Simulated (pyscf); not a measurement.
## Addition across a multiple bond or ene-type step: `[CH3][AlH][CH3]` + `[CH2]=[CH2]` -> `[CH3][CH2][Al]([CH3])[CH3]`

Gas phase, singlet surface, charge 0. Bonds broken: Al2–H7. Bonds formed: Al2–C11, H7–C12. Structures and frequencies: ωB97X-D3(BJ)/def2-SVP in PySCF.

Transition state (Å):

```xyz
16

C     -2.4259     1.1793     0.4503
Al    -0.7864     0.1115     0.2596
C     -0.3618    -1.2130    -1.1297
H     -3.3091     0.5417     0.6258
H     -2.3592     1.8813     1.2991
H     -2.6308     1.7756    -0.4555
H     -0.2742    -0.4320     1.7520
H     -0.4300    -0.7774    -2.1414
H      0.6591    -1.6150    -1.0120
H     -1.0537    -2.0718    -1.0987
C      0.8758     1.4842     0.3542
C      0.9833     0.7826     1.5565
H      0.4298     2.4829     0.3506
H      1.5234     1.2173    -0.4859
H      1.7135    -0.0236     1.6711
H      0.6364     1.2238     2.4953
```

One imaginary mode, 696i cm⁻¹; descent along it reached the two sides named, in the forms told below.

```
bond     change  reactant side (Å)  saddle  product side
-------  ------  -----------------  ------  ------------
Al2–H7   breaks              1.601   1.669           2.7
Al2–C11   forms                2.6   2.158         1.963
H7–C12    forms                2.8   1.759         1.110
```

Electronic energies relative to the separated reactants (kJ/mol):

```csv
level,barrier,reaction energy,reverse barrier
ωB97X-D3(BJ)/def2-TZVP,-1.8,-147.0,145.2
PBE/def2-TZVP,-12.0,-133.2,121.2
r²SCAN/def2-TZVP,-17.1,-140.4,123.3
B3LYP-D3(BJ)/def2-TZVP,7.0,-127.5,134.5
PBE0-D3(BJ)/def2-TZVP,-16.0,-150.6,134.6
M06-2X/def2-TZVP,-3.7,-143.7,139.9
ωB97M-D3(BJ)/def2-TZVP,8.0,-134.6,142.6
HF/def2-TZVP,74.7,-98.6,173.3
```

With ωB97M-D3(BJ)/def2-TZVP energies and thermal terms (ideal gas, 1 atm, RRHO with modes under 100 cm⁻¹ raised to 100, one conformer, R ln 2 for chiral ones without a mode under 150 cm⁻¹), in kJ/mol:

| T (K) | ΔH‡ | ΔG‡ | ΔH | ΔG |
|---|---|---|---|---|
| 298 | 12.5 | 62.5 | -118.2 | -74.7 |
| 600 | 13.4 | 113.0 | -116.1 | -31.2 |
| 900 | 15.6 | 162.3 | -113.1 | +10.6 |
| 1200 | 18.0 | 210.8 | -109.4 | +51.3 |

On the reactant side the descent ends in a bound adduct, 50.8 kJ/mol under the separated species and 49.1 kJ/mol under the saddle at ωB97X-D3(BJ)/def2-TZVP. On the product side the descent ends in a point that may be a rotor saddle (no frequency run), 13.4 kJ/mol over the lowest minimum found and 131.8 kJ/mol under the saddle at ωB97X-D3(BJ)/def2-TZVP. At ωB97X-D3(BJ)/def2-TZVP, PBE, r²SCAN, PBE0-D3(BJ), M06-2X the saddle lies under the separated reactants, which points to a path from their complex (located at ωB97X-D3(BJ) alone). At the saddle there is also a short Al–C contact that neither side keeps. One saddle was located; it need not be the lowest between these sides.
